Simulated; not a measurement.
**C₃H₁₂S₃: geometry at several levels**

Aim: geometry at several levels, for C₃H₁₂S₃, with the cost of each level.

Program: an electronic-structure code. Level of theory: the levels named in each step. These are calculated values, not measurements.

## 1. Starting point

Bond lengths (14 of 15 bonds, heavy atoms first): C1–S2 1.822 Å, C3–S4 1.816 Å, C5–S6 1.820 Å, C1–H7 1.084 Å, C1–H8 1.085 Å, C1–H9 1.084 Å, S2–H10 1.331 Å, C3–H11 1.087 Å, C3–H12 1.087 Å, C3–H13 1.086 Å, S4–H14 1.336 Å, C5–H15 1.086 Å, C5–H16 1.085 Å, C5–H17 1.085 Å. Angles (14 of 21 angles, heavy atoms first): C1–S2–H10 96.2°, S2–C1–H7 109.3°, S2–C1–H8 109.7°, S2–C1–H9 106.5°, C3–S4–H14 96.1°, S4–C3–H11 107.0°, S4–C3–H12 109.3°, S4–C3–H13 109.2°, C5–S6–H18 95.7°, S6–C5–H15 109.4°, S6–C5–H16 109.5°, S6–C5–H17 106.9°, H7–C1–H8 110.4°, H7–C1–H9 109.9°.

As a file:

```xyz
18

C     1.0358   -1.4789   -1.5847
S    -0.2019   -2.3535   -0.5736
C     2.1692   -0.2895    2.6545
S     0.8467    0.4652    1.6644
C    -1.2890    3.0736   -0.9096
S    -1.5265    1.2891   -1.1750
H     0.8102   -1.6270   -2.6342
H     1.0266   -0.4215   -1.3408
H     1.9960   -1.9231   -1.3482
H    -1.2670   -1.7514   -1.0968
H     2.7295    0.5241    3.1090
H     1.7272   -0.9152    3.4259
H     2.8168   -0.8699    2.0033
H     0.3460   -0.6820    1.1989
H    -1.9719    3.4167   -0.1379
H    -0.2577    3.2650   -0.6305
H    -1.5145    3.5646   -1.8506
H    -1.2219    0.9294    0.0699
```

## 2. A rough first relaxation, PBE-D4/def2-SVP

File input.yaml:

```yaml
crystal:
  periodic: [false, false, false]
  atoms:
    - { symbol: C, position_ang: [1.03579, -1.47894, -1.58474] }
    - { symbol: S, position_ang: [-0.20192, -2.35354, -0.57356] }
    - { symbol: C, position_ang: [2.16915, -0.28946, 2.65455] }
    - { symbol: S, position_ang: [0.84667, 0.46523, 1.66442] }
    - { symbol: C, position_ang: [-1.28896, 3.07355, -0.90965] }
    - { symbol: S, position_ang: [-1.52649, 1.28911, -1.17498] }
    - { symbol: H, position_ang: [0.81022, -1.62701, -2.63421] }
    - { symbol: H, position_ang: [1.02664, -0.42149, -1.34077] }
    - { symbol: H, position_ang: [1.99601, -1.92312, -1.34825] }
    - { symbol: H, position_ang: [-1.26699, -1.75136, -1.09684] }
    - { symbol: H, position_ang: [2.72947, 0.52411, 3.10895] }
    - { symbol: H, position_ang: [1.7272, -0.9152, 3.42595] }
    - { symbol: H, position_ang: [2.81683, -0.86985, 2.00329] }
    - { symbol: H, position_ang: [0.34597, -0.682, 1.19886] }
    - { symbol: H, position_ang: [-1.97188, 3.41671, -0.13789] }
    - { symbol: H, position_ang: [-0.25768, 3.26496, -0.63053] }
    - { symbol: H, position_ang: [-1.51453, 3.56458, -1.85065] }
    - { symbol: H, position_ang: [-1.22186, 0.9294, 0.06987] }
basis:
  gaussian: { orbitals: def2-SVP }
hamiltonian:
  xc: pbe
  dispersion: d4
relax:
  f_tol: 0.03
  max_steps: 200
```

Command:

```
dft run input.yaml --threads 4 --pin off --max-ram 10240MiB --backend cpu --events-out ev --progress --plain --runs-dir out
```

The log of the run:

```text
Warning: RAYON_NUM_THREADS=4 ignored (pool sized by the plan → 4); use --threads N
The last accepted step is kept in <dir> (removed where the run ends without a failure and the disk answers)
Engine: dft, aarch64-unknown-linux-gnu
Functional definition: PBE
  parameter kappa = 0.804
  parameter beta = 0.06672455060314922
  exchange = pbe_x(kappa = kappa, mu = beta*pi^2/3)
  correlation = pbe_c(beta = beta)
1785 factors; their error is unknown
mean field evaluation 1: about -35766.5557 eV, gradient 7.6e1 eV
mean field evaluation 2: about -35745.7603 eV, gradient 1.1e2 eV
mean field evaluation 4: about -35780.9750 eV, gradient 4.0e0 eV
mean field evaluation 8: about -35781.0287 eV, gradient 1.0e-1 eV
mean field evaluation 16: about -35780.9431 eV, gradient 1.7e-4 eV
mean field -35780.94308184 eV, -1314.9254050633 hartree, gradient 1.5e-5 eV, S^2 0.000000; 0 other end points of the search recorded, 0 dependent functions left out
the calculation of the forces begins
reference -35780.94312914 eV, -1314.9254068014 hartree; 39, 39 occupied and 117, 117 virtual orbitals, 1785 factors
relax step   1: F+E_penalty+E_count = -35781.32653685 eV  Δ(F+E_penalty+E_count) = +0.000e0 eV  max|allowed force component| = 1.081e0 eV/Å  Δτ_max = 0.0000 Å  (28 SCF iters, accepted)
these checks for a lower state are left out or cut short: starts, cluster_reference, orbital_swaps, neighbouring_geometries, increment
1785 factors; their error is unknown
mean field -35781.09015984 eV, -1314.9308100802 hartree, gradient 2.1e-5 eV, S^2 0.000000; 0 other end points of the search recorded, 0 dependent functions left out
the calculation of the forces begins
reference -35781.09020690 eV, -1314.9308118097 hartree; 39, 39 occupied and 117, 117 virtual orbitals, 1785 factors
relax step   2: F+E_penalty+E_count = -35781.47397323 eV  Δ(F+E_penalty+E_count) = -1.474e-1 eV  max|allowed force component| = 2.851e-1 eV/Å  Δτ_max = 0.1943 Å  (26 SCF iters, accepted)
these checks for a lower state are left out or cut short: starts, cluster_reference, orbital_swaps, neighbouring_geometries, increment
1785 factors; their error is unknown
mean field evaluation 32: about -35781.1120 eV, gradient 1.3e-5 eV
mean field -35781.11197754 eV, -1314.9316118657 hartree, gradient 1.3e-5 eV, S^2 0.000000; 0 other end points of the search recorded, 0 dependent functions left out
the calculation of the forces begins
reference -35781.11202463 eV, -1314.9316135962 hartree; 39, 39 occupied and 117, 117 virtual orbitals, 1785 factors
relax step   3: F+E_penalty+E_count = -35781.50572542 eV  Δ(F+E_penalty+E_count) = -3.175e-2 eV  max|allowed force component| = 1.745e-1 eV/Å  Δτ_max = 0.1960 Å  (28 SCF iters, accepted)
[... from here on, the SCF cycles and remarks between the steps are left out ...]
relax step   4: F+E_penalty+E_count = -35781.52600061 eV  Δ(F+E_penalty+E_count) = -2.028e-2 eV  max|allowed force component| = 2.506e-1 eV/Å  Δτ_max = 0.1950 Å  (29 SCF iters, accepted)
relax step   5: F+E_penalty+E_count = -35781.54379495 eV  Δ(F+E_penalty+E_count) = -1.779e-2 eV  max|allowed force component| = 3.670e-1 eV/Å  Δτ_max = 0.1913 Å  (28 SCF iters, accepted)
relax step   6: F+E_penalty+E_count = -35781.56345387 eV  Δ(F+E_penalty+E_count) = -1.966e-2 eV  max|allowed force component| = 2.151e-1 eV/Å  Δτ_max = 0.2000 Å  (29 SCF iters, accepted)
relax step   7: F+E_penalty+E_count = -35781.59716024 eV  Δ(F+E_penalty+E_count) = -3.371e-2 eV  max|allowed force component| = 1.127e-1 eV/Å  Δτ_max = 0.2000 Å  (28 SCF iters, accepted)
relax step   8: F+E_penalty+E_count = -35781.61499770 eV  Δ(F+E_penalty+E_count) = -1.784e-2 eV  max|allowed force component| = 2.094e-1 eV/Å  Δτ_max = 0.1950 Å  (28 SCF iters, accepted)
relax step   9: F+E_penalty+E_count = -35781.62212261 eV  Δ(F+E_penalty+E_count) = -7.125e-3 eV  max|allowed force component| = 2.728e-1 eV/Å  Δτ_max = 0.1571 Å  (28 SCF iters, accepted)
relax step  10: F+E_penalty+E_count = -35781.63273475 eV  Δ(F+E_penalty+E_count) = -1.061e-2 eV  max|allowed force component| = 1.165e-1 eV/Å  Δτ_max = 0.0896 Å  (28 SCF iters, accepted)
relax step  11: F+E_penalty+E_count = -35781.63945172 eV  Δ(F+E_penalty+E_count) = -6.717e-3 eV  max|allowed force component| = 5.158e-2 eV/Å  Δτ_max = 0.0922 Å  (27 SCF iters, accepted)
relax step  12: F+E_penalty+E_count = -35781.64214192 eV  Δ(F+E_penalty+E_count) = -2.690e-3 eV  max|allowed force component| = 5.995e-2 eV/Å  Δτ_max = 0.0766 Å  (28 SCF iters, accepted)
relax step  13: F+E_penalty+E_count = -35781.64413866 eV  Δ(F+E_penalty+E_count) = -1.997e-3 eV  max|allowed force component| = 1.697e-1 eV/Å  Δτ_max = 0.1258 Å  (28 SCF iters, accepted)
relax step  14: F+E_penalty+E_count = -35781.64605891 eV  Δ(F+E_penalty+E_count) = -1.920e-3 eV  max|allowed force component| = 1.114e-1 eV/Å  Δτ_max = 0.0296 Å  (28 SCF iters, accepted)
relax step  15: F+E_penalty+E_count = -35781.65039232 eV  Δ(F+E_penalty+E_count) = -4.333e-3 eV  max|allowed force component| = 9.437e-2 eV/Å  Δτ_max = 0.1658 Å  (27 SCF iters, accepted)
relax step  16: F+E_penalty+E_count = -35781.65244190 eV  Δ(F+E_penalty+E_count) = -2.050e-3 eV  max|allowed force component| = 1.033e-1 eV/Å  Δτ_max = 0.0636 Å  (28 SCF iters, accepted)
relax step  17: F+E_penalty+E_count = -35781.65241562 eV  Δ(F+E_penalty+E_count) = +2.628e-5 eV  max|allowed force component| = 1.756e-1 eV/Å  Δτ_max = 0.1736 Å  (28 SCF iters, rejected (line search))
relax step  18: F+E_penalty+E_count = -35781.65575650 eV  Δ(F+E_penalty+E_count) = -3.315e-3 eV  max|allowed force component| = 9.791e-2 eV/Å  Δτ_max = 0.0848 Å  (28 SCF iters, accepted)
relax step  19: F+E_penalty+E_count = -35781.65762647 eV  Δ(F+E_penalty+E_count) = -1.870e-3 eV  max|allowed force component| = 1.299e-1 eV/Å  Δτ_max = 0.0970 Å  (27 SCF iters, accepted)
relax step  20: F+E_penalty+E_count = -35781.65514981 eV  Δ(F+E_penalty+E_count) = +2.477e-3 eV  max|allowed force component| = 2.330e-1 eV/Å  Δτ_max = 0.1235 Å  (27 SCF iters, rejected (line search))
relax step  21: F+E_penalty+E_count = -35781.66121760 eV  Δ(F+E_penalty+E_count) = -3.591e-3 eV  max|allowed force component| = 1.013e-1 eV/Å  Δτ_max = 0.0603 Å  (28 SCF iters, accepted)
relax step  22: F+E_penalty+E_count = -35781.66358878 eV  Δ(F+E_penalty+E_count) = -2.371e-3 eV  max|allowed force component| = 6.866e-2 eV/Å  Δτ_max = 0.0745 Å  (28 SCF iters, accepted)
relax step  23: F+E_penalty+E_count = -35781.66502803 eV  Δ(F+E_penalty+E_count) = -1.439e-3 eV  max|allowed force component| = 1.373e-1 eV/Å  Δτ_max = 0.1099 Å  (28 SCF iters, accepted)
relax step  24: F+E_penalty+E_count = -35781.66747210 eV  Δ(F+E_penalty+E_count) = -2.444e-3 eV  max|allowed force component| = 9.088e-2 eV/Å  Δτ_max = 0.0174 Å  (29 SCF iters, accepted)
relax step  25: F+E_penalty+E_count = -35781.66991205 eV  Δ(F+E_penalty+E_count) = -2.440e-3 eV  max|allowed force component| = 7.300e-3 eV/Å  Δτ_max = 0.0486 Å  (28 SCF iters, accepted)
relax step  26: F+E_penalty+E_count = -35781.67300034 eV  Δ(F+E_penalty+E_count) = -3.088e-3 eV  max|allowed force component| = 1.550e-1 eV/Å  Δτ_max = 0.1491 Å  (28 SCF iters, accepted)
relax step  27: F+E_penalty+E_count = -35781.67030948 eV  Δ(F+E_penalty+E_count) = +2.691e-3 eV  max|allowed force component| = 2.602e-1 eV/Å  Δτ_max = 0.1586 Å  (28 SCF iters, rejected (line search))
relax step  28: F+E_penalty+E_count = -35781.67626362 eV  Δ(F+E_penalty+E_count) = -3.263e-3 eV  max|allowed force component| = 3.397e-2 eV/Å  Δτ_max = 0.0780 Å  (28 SCF iters, accepted)
relax step  29: F+E_penalty+E_count = -35781.67856699 eV  Δ(F+E_penalty+E_count) = -2.303e-3 eV  max|allowed force component| = 1.101e-1 eV/Å  Δτ_max = 0.0974 Å  (28 SCF iters, accepted)
relax step  30: F+E_penalty+E_count = -35781.67462644 eV  Δ(F+E_penalty+E_count) = +3.941e-3 eV  max|allowed force component| = 2.849e-1 eV/Å  Δτ_max = 0.1459 Å  (28 SCF iters, rejected (line search))
relax step  31: F+E_penalty+E_count = -35781.68115022 eV  Δ(F+E_penalty+E_count) = -2.583e-3 eV  max|allowed force component| = 7.032e-2 eV/Å  Δτ_max = 0.0720 Å  (28 SCF iters, accepted)
relax step  32: F+E_penalty+E_count = -35781.68314458 eV  Δ(F+E_penalty+E_count) = -1.994e-3 eV  max|allowed force component| = 9.021e-2 eV/Å  Δτ_max = 0.0724 Å  (28 SCF iters, accepted)
relax step  33: F+E_penalty+E_count = -35781.68437624 eV  Δ(F+E_penalty+E_count) = -1.232e-3 eV  max|allowed force component| = 1.630e-1 eV/Å  Δτ_max = 0.1097 Å  (29 SCF iters, accepted)
relax step  34: F+E_penalty+E_count = -35781.68663556 eV  Δ(F+E_penalty+E_count) = -2.259e-3 eV  max|allowed force component| = 1.247e-1 eV/Å  Δτ_max = 0.0261 Å  (28 SCF iters, accepted)
relax step  35: F+E_penalty+E_count = -35781.69023860 eV  Δ(F+E_penalty+E_count) = -3.603e-3 eV  max|allowed force component| = 5.230e-2 eV/Å  Δτ_max = 0.1111 Å  (28 SCF iters, accepted)
relax step  36: F+E_penalty+E_count = -35781.68874044 eV  Δ(F+E_penalty+E_count) = +1.498e-3 eV  max|allowed force component| = 2.116e-1 eV/Å  Δτ_max = 0.1956 Å  (29 SCF iters, rejected (line search))
relax step  37: F+E_penalty+E_count = -35781.68581366 eV  Δ(F+E_penalty+E_count) = +4.425e-3 eV  max|allowed force component| = 7.942e-2 eV/Å  Δτ_max = 0.0906 Å  (28 SCF iters, rejected (line search))
relax step  38: F+E_penalty+E_count = -35781.69226528 eV  Δ(F+E_penalty+E_count) = -2.027e-3 eV  max|allowed force component| = 3.497e-2 eV/Å  Δτ_max = 0.0433 Å  (27 SCF iters, accepted)
relax step  39: F+E_penalty+E_count = -35781.69441549 eV  Δ(F+E_penalty+E_count) = -2.150e-3 eV  max|allowed force component| = 9.617e-2 eV/Å  Δτ_max = 0.0983 Å  (28 SCF iters, accepted)
relax step  40: F+E_penalty+E_count = -35781.69572132 eV  Δ(F+E_penalty+E_count) = -1.306e-3 eV  max|allowed force component| = 1.762e-1 eV/Å  Δτ_max = 0.0871 Å  (28 SCF iters, accepted)
relax step  41: F+E_penalty+E_count = -35781.69716695 eV  Δ(F+E_penalty+E_count) = -1.446e-3 eV  max|allowed force component| = 1.221e-1 eV/Å  Δτ_max = 0.0228 Å  (29 SCF iters, accepted)
relax step  42: F+E_penalty+E_count = -35781.69922686 eV  Δ(F+E_penalty+E_count) = -2.060e-3 eV  max|allowed force component| = 4.872e-2 eV/Å  Δτ_max = 0.0690 Å  (28 SCF iters, accepted)
relax step  43: F+E_penalty+E_count = -35781.70016985 eV  Δ(F+E_penalty+E_count) = -9.430e-4 eV  max|allowed force component| = 8.481e-2 eV/Å  Δτ_max = 0.0773 Å  (27 SCF iters, accepted)
relax step  44: F+E_penalty+E_count = -35781.70040393 eV  Δ(F+E_penalty+E_count) = -2.341e-4 eV  max|allowed force component| = 8.404e-2 eV/Å  Δτ_max = 0.0470 Å  (29 SCF iters, accepted)
relax step  45: F+E_penalty+E_count = -35781.70085749 eV  Δ(F+E_penalty+E_count) = -4.536e-4 eV  max|allowed force component| = 6.439e-2 eV/Å  Δτ_max = 0.0342 Å  (29 SCF iters, accepted)
relax step  46: F+E_penalty+E_count = -35781.70126084 eV  Δ(F+E_penalty+E_count) = -4.034e-4 eV  max|allowed force component| = 5.451e-2 eV/Å  Δτ_max = 0.0152 Å  (30 SCF iters, accepted)
these checks for a lower state are left out or cut short: starts, cluster_reference, orbital_swaps, neighbouring_geometries, increment
1785 factors; their error is unknown
mean field -35781.28095860 eV, -1314.9378218051 hartree, gradient 1.4e-5 eV, S^2 0.000000; 0 other end points of the search recorded, 0 dependent functions left out
the calculation of the forces begins
reference -35781.28100231 eV, -1314.9378234117 hartree; 39, 39 occupied and 117, 117 virtual orbitals, 1785 factors
relax step  47: F+E_penalty+E_count = -35781.70146020 eV  Δ(F+E_penalty+E_count) = -1.994e-4 eV  max|allowed force component| = 4.348e-3 eV/Å  Δτ_max = 0.0114 Å  (30 SCF iters, accepted)
1785 factors; their error is unknown
mean field evaluation 352: about -35781.2809 eV, gradient 1.9e-1 eV
mean field -35781.28095860 eV, -1314.9378218051 hartree, gradient 1.4e-5 eV, S^2 0.000000; 1 other end points of the search recorded, 0 dependent functions left out
the calculation of the forces begins
reference -35781.28100231 eV, -1314.9378234117 hartree; 39, 39 occupied and 117, 117 virtual orbitals, 1785 factors
Total energy: -35781.70150392 eV, -1314.9532765605 hartree
Atom 0 at     0.856859    -1.007252    -2.118300 Å, force     0.000465     0.000241    -0.000793 eV/Å
Atom 1 at     0.215253    -1.966660    -0.699798 Å, force     0.000298    -0.001649    -0.000330 eV/Å
Atom 2 at     1.409117    -0.126252     2.932787 Å, force     0.000209    -0.001416     0.002714 eV/Å
Atom 3 at     2.196662     0.377425     1.360668 Å, force    -0.001010    -0.000316     0.000988 eV/Å
Atom 4 at    -1.244351     2.176949    -0.992876 Å, force    -0.004348     0.001011    -0.001633 eV/Å
Atom 5 at    -1.317580     1.217139     0.562427 Å, force    -0.001539     0.002026    -0.001003 eV/Å
Atom 6 at     0.053904    -0.777470    -2.844940 Å, force    -0.000167     0.001151    -0.000232 eV/Å
Atom 7 at     1.344381    -0.068265    -1.787251 Å, force    -0.000249     0.000825     0.000851 eV/Å
Atom 8 at     1.614154    -1.639182    -2.619792 Å, force     0.000891    -0.000631     0.000635 eV/Å
Atom 9 at    -0.638428    -0.977738    -0.244756 Å, force    -0.000362     0.000196     0.000292 eV/Å
Atom 10 at     1.640225     0.659736     3.676287 Å, force     0.000525     0.001683    -0.000946 eV/Å
Atom 11 at     0.307986    -0.205511     2.832076 Å, force     0.000793     0.001089    -0.002020 eV/Å
Atom 12 at     1.819322    -1.088737     3.293470 Å, force    -0.000207    -0.000539    -0.000319 eV/Å
Atom 13 at     1.716181    -0.697076     0.629127 Å, force     0.000401    -0.001798    -0.000466 eV/Å
Atom 14 at    -0.884695     3.207896    -0.810001 Å, force     0.000503    -0.000719     0.000416 eV/Å
Atom 15 at    -0.603639     1.686997    -1.750742 Å, force    -0.001090    -0.000084     0.000484 eV/Å
Atom 16 at    -2.277670     2.228669    -1.385287 Å, force     0.002129    -0.000562     0.000738 eV/Å
Atom 17 at     0.045961     1.215011     0.810721 Å, force     0.002757    -0.000511     0.000622 eV/Å
Dipole moment:    -0.001052     0.177024    -0.207400 e Å
```

Run time: 2.8 min. Hardware: 4 threads of Arm Neoverse N1, shared host; peak memory 0.23 GiB.

The steps of the relaxation:

| step | E - E(step 1) (eV) | largest force component (eV/Å) |
| --- | --- | --- |
| 1 | 0.0000 | 1.0807 |
| 2 | -0.1474 | 0.2851 |
| 3 | -0.1792 | 0.1745 |
| 4 | -0.1995 | 0.2506 |
| 5 | -0.2173 | 0.3670 |
| 6 | -0.2369 | 0.2151 |
| 7 | -0.2706 | 0.1127 |
| 8 | -0.2885 | 0.2094 |
| 9 | -0.2956 | 0.2728 |
| 10 | -0.3062 | 0.1165 |
| 11 | -0.3129 | 0.0516 |
| 12 | -0.3156 | 0.0599 |
| 13 | -0.3176 | 0.1697 |
| 14 | -0.3195 | 0.1114 |
| 15 | -0.3239 | 0.0944 |
| 16 | -0.3259 | 0.1033 |
| 17 | -0.3259 | 0.1756 |
| 18 | -0.3292 | 0.0979 |
| 19 | -0.3311 | 0.1299 |
| 20 | -0.3286 | 0.2330 |
| 21 | -0.3347 | 0.1013 |
| 22 | -0.3371 | 0.0687 |
| 23 | -0.3385 | 0.1373 |
| 24 | -0.3409 | 0.0909 |
| 25 | -0.3434 | 0.0073 |
| 26 | -0.3465 | 0.1550 |
| 27 | -0.3438 | 0.2602 |
| 28 | -0.3497 | 0.0340 |
| 29 | -0.3520 | 0.1101 |
| 30 | -0.3481 | 0.2849 |
| 31 | -0.3546 | 0.0703 |
| 32 | -0.3566 | 0.0902 |
| 33 | -0.3578 | 0.1630 |
| 34 | -0.3601 | 0.1247 |
| 35 | -0.3637 | 0.0523 |
| 36 | -0.3622 | 0.2116 |
| 37 | -0.3593 | 0.0794 |
| 38 | -0.3657 | 0.0350 |
| 39 | -0.3679 | 0.0962 |
| 40 | -0.3692 | 0.1762 |
| 41 | -0.3706 | 0.1221 |
| 42 | -0.3727 | 0.0487 |
| 43 | -0.3736 | 0.0848 |
| 44 | -0.3739 | 0.0840 |
| 45 | -0.3743 | 0.0644 |
| 46 | -0.3747 | 0.0545 |
| 47 | -0.3749 | 0.0043 |

Step 1 is the start. Steps 17, 20, 27, 30, 36, 37 were tried and not accepted.

Before: Bond lengths (14 of 15 bonds, heavy atoms first): C1–S2 1.822 Å, C3–S4 1.816 Å, C5–S6 1.820 Å, C1–H7 1.084 Å, C1–H8 1.085 Å, C1–H9 1.084 Å, S2–H10 1.331 Å, C3–H11 1.087 Å, C3–H12 1.087 Å, C3–H13 1.086 Å, S4–H14 1.336 Å, C5–H15 1.086 Å, C5–H16 1.085 Å, C5–H17 1.085 Å. Angles (14 of 21 angles, heavy atoms first): C1–S2–H10 96.2°, S2–C1–H7 109.3°, S2–C1–H8 109.7°, S2–C1–H9 106.5°, C3–S4–H14 96.1°, S4–C3–H11 107.0°, S4–C3–H12 109.3°, S4–C3–H13 109.2°, C5–S6–H18 95.7°, S6–C5–H15 109.4°, S6–C5–H16 109.5°, S6–C5–H17 106.9°, H7–C1–H8 110.4°, H7–C1–H9 109.9°.

After: Bond lengths (14 of 15 bonds, heavy atoms first): C1–S2 1.829 Å, C3–S4 1.829 Å, C5–S6 1.829 Å, C1–H7 1.107 Å, C1–H8 1.109 Å, C1–H9 1.106 Å, S2–H10 1.383 Å, C3–H11 1.106 Å, C3–H12 1.109 Å, C3–H13 1.107 Å, S4–H14 1.386 Å, C5–H15 1.107 Å, C5–H16 1.107 Å, C5–H17 1.107 Å. Angles (14 of 21 angles, heavy atoms first): C1–S2–H10 95.5°, S2–C1–H7 111.3°, S2–C1–H8 111.5°, S2–C1–H9 107.0°, C3–S4–H14 95.2°, S4–C3–H11 107.0°, S4–C3–H12 111.7°, S4–C3–H13 111.1°, C5–S6–H18 96.5°, S6–C5–H15 111.2°, S6–C5–H16 111.9°, S6–C5–H17 106.8°, H7–C1–H8 109.8°, H7–C1–H9 108.5°.

(Continued in part 2 of 4.)
